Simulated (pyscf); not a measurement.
`[OH][Si]([OH])([OH])[O][C]([F])([F])[F]` → `[O]=[C]([F])[F]` + `[OH][Si]([OH])([OH])[F]` (elimination; singlet surface; C–F, O–Si broken, F–Si formed). Single points on ωB97X-D3(BJ)/def2-SVP structures (PySCF, gas phase). Rate constants from transition-state theory at the high-pressure limit, ωB97M-D3(BJ)/def2-TZVP energies (ideal gas, 1 atm, RRHO with modes under 100 cm⁻¹ raised to 100, one conformer, R ln 2 for chiral ones without a mode under 150 cm⁻¹; no tunnelling), k in s⁻¹.

```json
[
 {"T (K)": "298", "1000/T": "3.354", "log10 k": "-11.91"},
 {"T (K)": "600", "1000/T": "1.667", "log10 k": "0.12"},
 {"T (K)": "900", "1000/T": "1.111", "log10 k": "?"},
 {"T (K)": "1200", "1000/T": "0.833", "log10 k": "6.06"}
]
```

Problem. Fit an Arrhenius line to the three values, give the activation energy, and predict k at 900 K.

Solution. Least squares gives log10 k = 12.00 − 7.13 × 1000/T, so Ea = 7.13 × ln 10 × 1.987 = 32.6 kcal/mol, against an electronic barrier of 32.6. At 900 K the line gives 4.08; the computed value is 4.08 (ΔG‡ = 37.9 kcal/mol), close to the line. On the product side the descent ends in a complex, 4.8 kcal/mol under the separated species and 37.5 kcal/mol under the saddle at ωB97X-D3(BJ)/def2-TZVP. One saddle was located; it need not be the lowest between these sides.
